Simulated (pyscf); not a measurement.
**Atom transfer: F–C(F)(O–Si(F)(F)–F)–Si(F)(F)–F + H atom (H•) → F–C•(O–Si(F)(F)–F)–Si(F)(F)–F + hydrogen fluoride (HF)**

Gas phase, doublet surface, charge 0. Bonds broken: C5–F6. Bonds formed: F6–H13. Optimised with ωB97X-D3(BJ)/def2-SVP in PySCF.

Transition state (Å):

```xyz
13

F     -0.5398    -1.2417     1.3898
Si    -0.7094    -1.3199    -0.1988
F      0.3042    -2.3717    -0.8352
F     -2.2004    -1.8059    -0.5176
C     -0.3459     0.3986    -0.8428
F      1.2569     0.4149    -0.2098
F     -0.1876     0.5394    -2.1441
O     -0.9345     1.4778    -0.3175
Si    -1.1276     1.9776     1.2431
F     -2.1750     1.0215     1.9689
F     -1.7187     3.4495     1.1630
F      0.2403     1.9817     2.0470
H      2.4815     0.5717     0.2162
```

One imaginary mode, 1941i cm⁻¹; descent along it reached the two sides named, in the forms told below.

```json
[
 {"bond": "C5–F6", "change": "breaks", "reactant side (Å)": "1.365", "saddle": "1.723", "product side": "3.0"},
 {"bond": "F6–H13", "change": "forms", "reactant side (Å)": "3.1", "saddle": "1.306", "product side": "0.930"}
]
```

Electronic energies relative to the separated reactants (kcal/mol):

| level | barrier | reaction energy | reverse barrier |
|---|---|---|---|
| ωB97X-D3(BJ)/def2-TZVP | 34.7 | -22.9 | 57.6 |
| PBE/def2-TZVP | 20.6 | -22.4 | 43.0 |
| r²SCAN/def2-TZVP | 21.6 | -23.7 | 45.3 |
| B3LYP-D3(BJ)/def2-TZVP | 23.7 | -26.2 | 49.9 |
| PBE0-D3(BJ)/def2-TZVP | 28.5 | -22.8 | 51.3 |
| M06-2X/def2-TZVP | 34.4 | -22.3 | 56.6 |
| ωB97M-D3(BJ)/def2-TZVP | 32.7 | -22.8 | 55.5 |
| HF/def2-TZVP | 55.8 | -19.4 | 75.2 |

With ωB97M-D3(BJ)/def2-TZVP energies and thermal terms (ideal gas, 1 atm, RRHO with modes under 100 cm⁻¹ raised to 100, one conformer, R ln 2 for chiral ones without a mode under 150 cm⁻¹), in kcal/mol:

| T (K) | ΔH‡ | ΔG‡ | ΔH | ΔG |
|---|---|---|---|---|
| 298 | 32.2 | 38.8 | -19.5 | -23.4 |
| 600 | 32.0 | 45.5 | -20.1 | -27.2 |
| 900 | 31.7 | 52.4 | -21.0 | -30.6 |
| 1200 | 31.4 | 59.3 | -22.0 | -33.6 |

On the product side the descent ends in a complex, 4.2 kcal/mol under the separated species and 61.9 kcal/mol under the saddle at ωB97X-D3(BJ)/def2-TZVP. This is the saddle that the search found; another between the same sides may lie lower. The angle at the transferred F is 173°.
